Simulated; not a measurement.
# Bi2OS2 (P4/nmm, No. 129; cell taken from a computed entry): band gap by level of theory

No measured value is used here.

```csv
level (code),value (eV)
LDA,0.92
PBEsol,0.94
r²SCAN+SOC,0.64 (direct)
HSE06+SOC,0.65 (direct)
PBE0,?
```

Task: Fill in the missing entries.

Result: 
- PBE0, value (eV): 1.83

Computed values are for a static lattice. Spin–orbit coupling is included only where a level's name says +SOC; with heavier elements it mostly lowers gaps and can invert bands.  r²SCAN+SOC: the gap is read on the k mesh or supercell of the run alone and can be too large. Values are at the PBEsol cell. Cutoffs and k meshes differ between the levels. The program's density-functional and Hartree–Fock values are scalar-relativistic unless marked +SOC, with PAW data made under PBE.
